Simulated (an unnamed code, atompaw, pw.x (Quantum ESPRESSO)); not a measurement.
**From atom to crystal: PAW (atompaw) potential for Ge (Z = 32)**

atompaw 4.2.0.5 input, output lines left out:

```
Ge 32
GGA-PBE scalarrelativistic loggrid 1500 logderivrange -3 5 201
4 4 3 0 0 0
4 1 2
0 0 0
c
c
c
v
c
c
v
c
2
2.25 2.05 1.22 1.15
y
1.75
n
y
2.75
n
y
0.05
n
modrrkj vanderbiltortho besselshape
bessel
1.95
2.25
2.25
2.25
2.10
```

Crystal test: bcc Ge in pw.x 7.5, no spin, 14³ k-points, Fermi–Dirac smearing 0.01 Ry, cutoffs 40/400 Ry. The reference is all-electron LAPW (unnamed code) with the same functional, mesh and smearing; V0 and B0 come from Birch–Murnaghan fits to the pressures at five volumes. Errors are pseudo minus all-electron; Δ is the rms difference of the E(V) curves that follow from these fits, minima aligned, over ±6 % about the mean V0. Mesh and smearing are coarse, so the numbers serve the comparison and aren't converged zero-temperature values; the lattice is a test structure that the element need not adopt.

All-electron: a0 = 3.377 Å (V0 = 19.26 Å³/atom), B0 = 64.5 GPa.

Task: How far does the potential miss the all-electron equation of state?

Result: converged, but broken (pressure over 100 GPa off). The pressure does not cross zero within the volumes sampled, so no fit is given. Note: ghost state, extra bound levels that the all-electron valence spectrum of the same l lacks: s at -211.1 eV. A true bound ghost makes a file unfit for plane-wave use. A pressure error of this size marks a broken potential; the numbers have no physical meaning.

```csv
V (Å³/atom),P all-electron (GPa),P pseudo (GPa)
18.392,3.30,-1696.02
18.876,1.36,-1645.96
19.360,-0.33,-1614.97
19.844,-1.80,-1549.07
20.328,-3.08,-1519.42
```

Task: At the middle volume, how do free energy and pressure move when the wave cutoff is lowered (ecutrho held at 400 Ry)?

Result:

```tsv
cutoff (Ry)	shift of F (meV/atom)	shift of P (GPa)
18	+1309684.9	-4109.86
24	+643222.5	-16922.98
32	+28547.6	-669.27
```

The run at the middle volume (104 k-points, 10 iterations) took about 7.7 s on one core of a shared host (AMD EPYC 9R45 96-Core Processor, 96 threads, 376 GiB, load 61).
